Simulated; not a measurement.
C2H2ClF (`C=C(F)Cl`), relaxed with RKS PBE0-D4/def2-TZVP from a PBE-D4/def2-SVP geometry. The force threshold is 0.005 eV/Å; the program also tests the step.

Total charge 0; spin multiplicity 1.

Start:

```xyz
6

C    -0.249    0.533    0.506
C     0.214   -0.327   -0.411
F     0.916    0.058   -1.478
Cl   -0.013   -2.044   -0.367
H    -0.046    1.605    0.381
H    -0.821    0.175    1.369
```

```
        step  energy (eV)  largest force (eV/Å)  largest move (Å)
           1  -17338.4123                 0.608             0.000
           2  -17338.4452                 0.281             0.020
           3  -17338.4486                 0.106             0.010
4 (rejected)  -17338.4486                 0.059             0.007
           5  -17338.4488                 0.006             0.003
           6  -17338.4488                 0.001             0.001
```

End:

```xyz
6

C    -0.245    0.526    0.498
C     0.208   -0.324   -0.401
F     0.905    0.058   -1.460
Cl   -0.012   -2.018   -0.363
H    -0.047    1.583    0.378
H    -0.808    0.175    1.348
```

Run time 24 s (2 threads of a server CPU on a shared host); peak host memory 0.29 GiB.
